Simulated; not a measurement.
Program: an electronic-structure code.

input.yaml

```yaml
crystal:
  periodic: [false, false, false]
  atoms:
    - { symbol: B, position_ang: [-0.611011, 0.113209, -0.241091] }
    - { symbol: C, position_ang: [0.871549, -0.098957, 0.160897] }
    - { symbol: "N", position_ang: [0.091662, -0.38613, 1.113746] }
    - { symbol: H, position_ang: [-1.220046, -0.727739, -0.929625] }
    - { symbol: H, position_ang: [-1.120205, 1.250245, -0.251718] }
    - { symbol: H, position_ang: [1.988041, -0.150618, 0.147791] }
total_charge: -1
basis:
  gaussian: { orbitals: def2-SVP }
hamiltonian:
  xc: pbe0
neb:
  order_check: false
  images: 7
  f_tol: 0.03
  max_iterations: 8
  spring: 0.5
  final_atoms:
    - { symbol: B, position_ang: [-0.611011, 0.113209, -0.241091] }
    - { symbol: C, position_ang: [0.871549, -0.098957, 0.160897] }
    - { symbol: "N", position_ang: [0.091662, -0.38613, 1.113746] }
    - { symbol: H, position_ang: [-1.220046, -0.727739, -0.929625] }
    - { symbol: H, position_ang: [-1.120205, 1.250245, -0.251718] }
    - { symbol: H, position_ang: [1.988041, -0.150618, 0.147791] }
  initial_path: idpp
```

Launched with:

```bash
$ dft run input.yaml --threads 1 --pin off --max-ram 2048MiB --backend cpu --events-out ev --progress --plain --runs-dir out
```

Q: What happens when this is run?

A: The program refused the input.

```
Error: invalid value for `neb.final_atoms`: is identical to crystal.atoms — the two endpoints must differ for a path to exist
```

Run time: the PBE0/def2-SVP path search behind this (6 atoms in its input) lasted 0.02 s of wall time on one thread of Intel Xeon 6975P-C (Granite Rapids). The host was shared, and the program was a development build.
